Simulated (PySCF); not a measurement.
Atoms are numbered as in `[CH2:1]=[CH:2][CH:3]([CH3:4])[CH:5]=[CH2:6]`. Hydrogens are named by the atom that carries them. Ha(C1), Ha(C6) are cis to C3; Hb(C1), Hb(C6) are trans to C3.

Geometry: PBE0-D3(BJ)/def2-SVP; GIAO shifts from PySCF, gas phase, non-relativistic, averaged over equivalent atoms.

At PBE0/def2-SVP (134 basis functions, 16 s wall time on 1 thread of an x86-64 server CPU, shared host):
```json
{"atoms": "C2/C5", "δ (ppm)": "142.5"}
{"atoms": "C1/C6", "δ (ppm)": "113.2"}
{"atoms": "C3", "δ (ppm)": "42.8"}
{"atoms": "C4", "δ (ppm)": "17.0"}
{"atoms": "H(C2)/H(C5)", "δ (ppm)": "5.73"}
{"atoms": "Ha(C1)/Ha(C6)", "δ (ppm)": "5.16"}
{"atoms": "Hb(C1)/Hb(C6)", "δ (ppm)": "5.01"}
{"atoms": "H(C3)", "δ (ppm)": "2.66"}
{"atoms": "H(C4)", "δ (ppm)": "1.05"}
```

Shifts are taken against calculated references (same method and geometry level): $^{13}$C (σ = 193.72 ppm) and $^{1}$H (σ = 31.34 ppm) against TMS.

Predict the values at BHandHLYP/pcSseg-1 on the same geometry.

## Answers


```
        atoms  δ at BHandHLYP/pcSseg-1  change
        C2/C5                    154.3   +11.8
        C1/C6                    121.0    +7.8
           C3                     43.8    +1.0
           C4                     18.1    +1.1
  H(C2)/H(C5)                     5.76   +0.03
Ha(C1)/Ha(C6)                     5.24   +0.08
Hb(C1)/Hb(C6)                     5.16   +0.15
        H(C3)                     2.48   -0.18
        H(C4)                     1.15   +0.10
```

Shifts are taken against calculated references (same method and geometry level): TMS for $^{13}$C (183.98 ppm) and $^{1}$H (31.44 ppm).

The largest change is at C2/C5 (alkene CH). Cost: 152 basis functions, 15 s wall time on 1 thread of an Arm Neoverse V1, shared host. The order of the carbon signals is the same at both levels.
